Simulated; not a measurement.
**How the band gap of SrZrN2 (R-3m, No. 166; structure not from a measured cell) moves with the method**

No measured value is used here.

| level (code) | value (eV) |
|---|---|
| LDA | 0.16 |
| PBE | 0.26 |
| PBE+SOC | 0.24 (indirect) |
| PBEsol | 0.18 |
| r²SCAN | 0.60 |
| r²SCAN+SOC | 0.58 (indirect) |

Computed values are for a static lattice. Spin–orbit coupling is included only where a level's name says +SOC; with heavier elements it mostly lowers gaps and can invert bands.  Values are at the PBEsol cell. Cutoffs differ between the levels. The program's density-functional and Hartree–Fock values are scalar-relativistic unless marked +SOC, with PAW data made under PBE.

The program is a first-principles code.
